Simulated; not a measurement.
The input (input.yaml):

```yaml
crystal:
  periodic: [false, false, false]
  atoms:
    - { symbol: B, position_ang: [-0.270912, 0.140329, 0.207884] }
    - { symbol: H, position_ang: [0.863998, -0.351806, 1.299777] }
    - { symbol: O, position_ang: [1.277697, -0.073855, 0.375206] }
    - { symbol: H, position_ang: [1.843336, -0.692346, -0.175444] }
    - { symbol: H, position_ang: [-0.52722, 0.025778, -0.980621] }
basis:
  gaussian: { orbitals: def2-TZVP }
hamiltonian:
  xc: pbe
  dispersion: d4
md:
  timestep: 0.5
  n_steps: 200
  ensemble: nve
  temperature: 100.0
  initial_velocities: maxwell_boltzmann
  seed: 10709
```

Command:

```bash
$ dft run input.yaml --threads 1 --pin off --max-ram 2048MiB --backend cpu --events-out ev --progress --plain --runs-dir out
```

Hardware: 1 thread of Intel(R) Xeon(R) Platinum 8488C (Sapphire Rapids), on a shared host.

Roughly how long does this run take, and how much memory?

2.5 min, with a peak of 0.12 GiB, for 201 ionic steps.
